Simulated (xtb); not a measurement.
The xtb input:
```
$ xtb mol.xyz --gfn 1 --chrg 3 --uhf 1 --json

# file mol.xyz
13

C     -0.35994749     1.33972464     0.25749879
N     -0.00000000     0.00000000    -0.00000000
C      1.30503589    -0.44877053     0.29362609
C     -0.94508840    -0.89095411    -0.55112489
H      0.29490710     2.03132563    -0.28835847
H     -0.22048513     1.58398674     1.31862692
H     -1.39421123     1.53282426    -0.02045677
H      1.79431965    -0.84151593    -0.60718414
H      1.27892742    -1.28885482     0.99980125
H      1.91441449     0.35017434     0.71146941
H     -1.31613840    -0.51880136    -1.51493547
H     -0.52020326    -1.88299860    -0.69101265
H     -1.83153063    -0.96614026     0.09204992
```

### Question
This is a trimethylamine trication, held at the geometry given, which is not relaxed for this charge. Give the Mulliken partial charges in atom order at the level GFN1-xTB in xtb.

### Answer
C1 0.11, N2 0.08, C3 0.11, C4 0.11, H5 0.30, H6 0.30, H7 0.27, H8 0.30, H9 0.30, H10 0.27, H11 0.30, H12 0.27, H13 0.30

### Question
Predict the total energy from GFN1-xTB.

### Answer
-12.0790 Eh
